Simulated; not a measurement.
InPS4 (I-4, No. 82), treated with PBE (plane waves, PAW).

Numerical settings: plane-wave cutoff 520 eV, 8×8×8 k mesh, Fermi–Dirac smearing 0.01 eV, scalar-relativistic PAW data made under PBE.

Cell (measured lattice):

```cif
data_In2P2S8
_chemical_formula_sum 'S8 In2 P2'
_space_group_name_H-M_alt 'I-4'
_space_group_IT_number 82
_space_group_name_Hall 'I -4'
_cell_length_a 5.62300
_cell_length_b 5.62300
_cell_length_c 9.05800
_cell_angle_alpha 90.000
_cell_angle_beta 90.000
_cell_angle_gamma 90.000
loop_
_atom_site_label
_atom_site_type_symbol
_atom_site_symmetry_multiplicity
_atom_site_Wyckoff_symbol
_atom_site_fract_x
_atom_site_fract_y
_atom_site_fract_z
_atom_site_occupancy
S1 S 8 g 0.30570 0.23890 0.13020 1
In1 In 2 a 0.00000 0.00000 0.00000 1
P1 P 2 d 0.50000 0.00000 0.25000 1
```
(The calculation used a cell of 6 atoms; values per cell refer to that cell.)

**Question.** Give the computed band gap, smallest direct gap on the k points sampled and Γ–Γ gap.

**Answer.** 
- band gap = 2.45 eV
- smallest direct gap on the k points sampled = 2.56 eV
- Γ–Γ gap = 2.85 eV

Note: cell and atoms aren't relaxed at this level (largest force component 0.31 eV/Å, pressure 3.3 GPa).

Spin–orbit coupling is not included.

The computed numbers hold no vibrational or temperature effects.

The program is a first-principles code.
